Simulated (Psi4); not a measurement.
**HS (SMILES [SH]): UMP2/may-cc-pVTZ (density fitting, density fitting for correlation, sweep point 7)**

What is the vertical doublet–quartet gap of HS at UMP2/may-cc-pVTZ (density fitting, density fitting for correlation, sweep point 7)? 

The calculation is run with Psi4 1.11.

**1. The system as given**

HS: 2 atoms, total charge 0, spin state doublet. As SMILES, `[SH]`. Geometry: relaxed at PBE0-D4/def2-TZVP.

Bond lengths: S1–H2 1.346 Å.

**2. A single-point energy at UMP2/may-cc-pVTZ (density fitting, density fitting for correlation, sweep point 7)**

File job.dat:

```
memory 1600 mb

molecule mol {
  0 2
  S      1.08576104    -0.35490946     0.55833848
  H     -1.08576104     0.35490946    -0.55833848
  units bohr
  symmetry c1
}

set basis may-cc-pVTZ
set reference uhf
set puream true
set scf_type df
set num_frozen_docc 5
set maxiter 100

e = energy('mp2')
```

Started as:

```sh
$ psi4 job.dat job.out -n 1
```

job.out, shortened:

```text
[...]
  Running in c1 symmetry.
[...]
  Nuclear repulsion =    6.292039457369341
[...]
  Multiplicity = 2
[...]
  Nalpha       = 9
  Nbeta        = 8
[...]
    Number of basis functions: 52
[...]
   @DF-UHF iter   1:  -398.08553012249109   -4.37310e-01   3.13304e-03 DIIS/ADIIS
[...]
   @DF-UHF iter  12:  -398.10545182464011   -5.22959e-12   6.04791e-09 DIIS
[...]
   @S^2 Observed:                7.632013082E-01
[...]
    Orbital Energies [Eh]
    ---------------------
    Alpha Occupied:
       1A    -91.990706     2A     -8.991887     3A     -6.687378
       4A     -6.669050     5A     -6.667310     6A     -0.988200
       7A     -0.551464     8A     -0.471377     9A     -0.401932
    Alpha Virtual:
      10A      0.084735    11A      0.092865    12A      0.099890
      13A      0.101043    14A      0.169171    15A      0.421435
      16A      0.463403    17A      0.498745    18A      0.509166
      19A      0.511639    20A      0.518178    21A      0.549931
      22A      0.550134    23A      0.697369    24A      0.857393
      25A      1.019839    26A      1.039488    27A      1.413653
[...]
  @DF-UHF Final Energy:  -398.10545182464011
   => Energetics <=
    Nuclear Repulsion Energy =              6.2920394573693414
    One-Electron Energy =                -562.6311820299611099
    Two-Electron Energy =                 158.2336907479516128
    Total Energy =                       -398.1054518246401130
  UHF NO Occupations:
  HONO-2 :    7  A 1.9996008
  HONO-1 :    8  A 1.9941281
[...]
 Multipole Moments:
 ------------------------------------------------------------------------------------
     Multipole            Electronic (a.u.)      Nuclear  (a.u.)        Total (a.u.)
 ------------------------------------------------------------------------------------
 L = 1.  Multiply by 2.5417464519 to convert [e a0] to [Debye]
 Dipole X            :          0.0000000            0.0000000            0.0000000
 Dipole Y            :         -0.0000000           -0.0000000           -0.0000000
 Dipole Z            :          0.8604855           -1.2218637           -0.3613783
 Magnitude           :                                                    0.3613783
[...]
```

Wall time 5.1 s (1 thread of Intel Xeon at 2.70GHz, shared host); peak memory 0.27 GiB.

**3. The quartet, same level**

File hs.in:

```
memory 1.6 GB

molecule molecule1 {
  0 4
  S      1.08576104    -0.35490946     0.55833848
  H     -1.08576104     0.35490946    -0.55833848
  units bohr
  symmetry c1
}

set globals {
  basis           may-cc-pVTZ
  reference       uhf
  puream          true
  scf_type        df
  num_frozen_docc 5
  maxiter         100
}

e, wfn = energy("mp2", return_wfn=True)
```

Started as:

```sh
$ psi4 hs.in hs.out -n 1
```

hs.out, shortened:

```text
[...]
  Running in c1 symmetry.
[...]
  Nuclear repulsion =    6.292039457369341
[...]
  Multiplicity = 4
[...]
  Nalpha       = 10
  Nbeta        = 7
[...]
    Number of basis functions: 52
[...]
   @DF-UHF iter   1:  -397.88932875840646   -2.41108e-01   3.12392e-03 ADIIS/DIIS
[...]
   @DF-UHF iter  14:  -397.91732848139537   -2.87628e-11   7.95939e-09 DIIS
[...]
   @S^2 Observed:                3.761112557E+00
[...]
    Orbital Energies [Eh]
    ---------------------
    Alpha Occupied:
       1A    -92.081580     2A     -9.083209     3A     -6.772900
       4A     -6.772900     5A     -6.756493     6A     -1.102084
       7A     -0.631553     8A     -0.552479     9A     -0.552479
      10A     -0.164749
    Alpha Virtual:
      11A      0.079995    12A      0.079995    13A      0.080395
      14A      0.100576    15A      0.396688    16A      0.413479
      17A      0.413479    18A      0.421142    19A      0.421142
      20A      0.475091    21A      0.475091    22A      0.497313
      23A      0.641003    24A      0.795424    25A      1.005429
[...]
  @DF-UHF Final Energy:  -397.91732848139537
   => Energetics <=
    Nuclear Repulsion Energy =              6.2920394573693414
    One-Electron Energy =                -561.2349926199309493
    Two-Electron Energy =                 157.0256246811662209
    Total Energy =                       -397.9173284813953728
  UHF NO Occupations:
  HONO-2 :    8  A 1.0000000
  HONO-1 :    9  A 1.0000000
[...]
 Multipole Moments:
 ------------------------------------------------------------------------------------
     Multipole            Electronic (a.u.)      Nuclear  (a.u.)        Total (a.u.)
 ------------------------------------------------------------------------------------
 L = 1.  Multiply by 2.5417464519 to convert [e a0] to [Debye]
 Dipole X            :         -0.0000000            0.0000000           -0.0000000
 Dipole Y            :          0.0000000           -0.0000000            0.0000000
 Dipole Z            :          1.7697627           -1.2218637            0.5478990
 Magnitude           :                                                    0.5478990
[...]
```

It took 3.6 s on 1 thread of Intel Xeon at 2.70GHz, shared host; peak memory 0.27 GiB.

**4. Summary of results**

Level: UMP2/may-cc-pVTZ (density fitting, density fitting for correlation, sweep point 7), 5 core orbitals frozen.

| quantity | value |
| --- | --- |
| doublet: total energy | -398.25688 Eh |
| doublet: HOMO energy (Hartree–Fock orbitals) (highest over α and β) | -10.36 eV |
| doublet: LUMO energy (Hartree–Fock orbitals) (lowest over α and β) | -0.09 eV |
| doublet: correlation energy (5 core orbitals frozen) | -151.4 mEh |
| doublet: ⟨S²⟩ of the reference determinant | 0.763 |
| quartet: total energy | -398.04959 Eh |
| quartet: HOMO energy (Hartree–Fock orbitals) (highest over α and β) | -4.48 eV |
| quartet: LUMO energy (Hartree–Fock orbitals) (lowest over α and β) | -0.91 eV |
| quartet: correlation energy (5 core orbitals frozen) | -132.3 mEh |
| quartet: ⟨S²⟩ of the reference determinant | 3.761 |
| vertical energy of the quartet above the doublet | 5.641 eV |

In words: At this shape the quartet lies 5.64 eV (130 kcal/mol) above the doublet.
